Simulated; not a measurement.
An input meant for H2S2 (charge 0, singlet).

A further run on H2S2.

```yaml
crystal:
  periodic: [false, false, false]
  atoms:
    - {symbol: S, position_ang: [-0.445948, -0.492165, -0.908484]}
    - {symbol: S, position_ang: [-0.451996, 0.709820, 0.747223]}
    - {symbol: H, position_ang: [0.725423, -0.096128, -1.441473]}
    - {symbol: H, position_ang: [0.172521, -0.121518, 1.602733]}
basis:
  gaussian: {orbitals: cc-pVDZ}
magnetization: {spin_polarized: true, initial_magnetization: 0}
hamiltonian: {xc: {name: HF}}
correlation: {active_space: {window: {electrons: 2, orbitals: 1}}}
output: {forces: true}
```

```sh
$ dft run in.yaml --threads 4 --pin off --events-out ev --progress --plain --max-ram 3916MiB
```

Output, abridged:

```
Error: invalid value for `correlation.active_space`: it starts from restricted Hartree–Fock orbitals; set hamiltonian.xc: hf without magnetization.spin_polarized
```

The run behind this (4 atoms in its input) lasted 0.05 s of wall time on 4 threads of Arm Neoverse V1. The host was shared with other jobs. The program was a development build.
